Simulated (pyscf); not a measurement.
F–Mo(F)(F)(F)=S (SMILES [F][Mo]([F])([F])([F])=[S]) + H₂O (SMILES O) -> HO–Mo(F)(F)(F)(F)–SH (SMILES [OH][Mo]([F])([F])([F])([F])[SH]), an addition across a multiple bond or ene-type step (singlet surface; H–O broken, H–S, Mo–O formed). PySCF, gas phase, ωB97X-D3(BJ)/def2-SVP geometries. Energies in eV from the separated reactants.

Small-basis levels: PySCF, no dispersion term, spherical d functions. AM1 to PM7: differences of heats of formation from MOPAC. GFN2-xTB: tblite. Cost: rough CPU time at the saddle relative to B3LYP/6-31G*+LANL2DZ, from one job on a shared machine.

```json
[
 {"level": "HF/6-31G*+LANL2DZ", "barrier": "2.40", "reaction energy": "+1.36", "cost": "0.2"},
 {"level": "MP2/6-31G*+LANL2DZ", "barrier": "1.88", "reaction energy": "+1.17", "cost": "0.2"},
 {"level": "SVWN5/6-31G*+LANL2DZ", "barrier": "0.24", "reaction energy": "-0.10", "cost": "1"},
 {"level": "BP86/6-31G*+LANL2DZ", "barrier": "1.00", "reaction energy": "+0.49", "cost": "2"},
 {"level": "B3LYP/LANL2DZ", "barrier": "0.99", "reaction energy": "+0.40", "cost": "0.8"},
 {"level": "M06-2X/6-31G*+LANL2DZ", "barrier": "1.44", "reaction energy": "+0.90", "cost": "3"},
 {"level": "B3LYP/6-311+G**+LANL2DZ", "barrier": "1.51", "reaction energy": "+0.98", "cost": "2"},
 {"level": "PBE/def2-SVP", "barrier": "0.65", "reaction energy": "+0.05", "cost": "2"},
 {"level": "B3LYP/def2-SVP", "barrier": "1.06", "reaction energy": "+0.32", "cost": "1"},
  {"level": "GFN2-xTB", "barrier": "0.58", "reaction energy": "-0.70", "cost": "–"},
  {"level": "AM1", "barrier": "1.43", "reaction energy": "+0.53", "cost": "–"},
  {"level": "PM7", "barrier": "0.89", "reaction energy": "-0.25", "cost": "–"},
 {"level": "ωB97M-D3(BJ)/def2-TZVP", "barrier": "1.40", "reaction energy": "+0.63", "cost": "–"}
]
```

Against the last row the barrier runs from -1.15 (SVWN5/6-31G*+LANL2DZ) to +1.00 eV (HF/6-31G*+LANL2DZ). ωB97M-D3(BJ)/def2-TZVP has limits of its own. On the reactant side the descent ends in an adduct with a Mo–O contact, 0.05 eV under the separated species and 1.36 eV under the saddle at ωB97X-D3(BJ)/def2-TZVP. What is counted as formed (Mo–O) is already present as a longer contact in the reactant adduct; forming that adduct is a step of its own. One saddle was located; it need not be the lowest between these sides. Mo carries the def2 core potential in the def2 rows and the LANL2DZ one in the LANL2DZ rows, without spin-orbit coupling.
